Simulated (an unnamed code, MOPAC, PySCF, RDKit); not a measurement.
HCl (SMILES Cl) and HCl (SMILES Cl) are pulled apart as rigid monomers along the line of their centres of mass, from the B3LYP-D3(BJ)/def2-TZVP minimum. Starting geometry (charge 0, multiplicity 1):
```xyz
4

Cl     0.16152     0.47011     0.07032
H     -0.60972    -0.44580    -0.39279
Cl    -0.69198    -0.98477     3.41716
H     -0.27244    -0.33936     2.38424
```

Interaction energies with rigid monomers; basis-set methods are counterpoise corrected unless marked otherwise.

Rows in 6-31G* carry no dispersion term and start afresh at each structure (6-31G* with six Cartesian d functions). The state reached by AM1 isn't checked.

Programs: unnamed code; MOPAC for AM1 (differences of heats of formation); PySCF for 6-31G* rows, the dispersion terms; RDKit for the force fields. Each number belongs to the level named beside it.

| Cl1···H4 (Å) | UFF (kcal/mol) | AM1 (kcal/mol) | HF/aug-cc-pV(Q+d)Z (kcal/mol) | B3LYP/6-31G* (no counterpoise) (kcal/mol) | B3LYP-D4/def2-TZVPPD (kcal/mol) |
|---|---|---|---|---|---|
| 2.24 | 11.18 | -1.09 | 1.56 | -0.75 | -1.52 |
| 2.49 | 2.30 | -1.15 | … | -1.64 | -2.09 |
| 2.86 | … | -0.84 | -0.77 | -1.51 | -1.74 |
| 3.48 | -0.26 | -0.34 | -0.60 | -0.78 | -0.90 |
| 4.48 | -0.09 | -0.15 | -0.26 | -0.26 | -0.31 |

Fill in the missing entries.


- 2.86, UFF (kcal/mol): -0.11
- 2.49, HF/aug-cc-pV(Q+d)Z (kcal/mol): -0.13
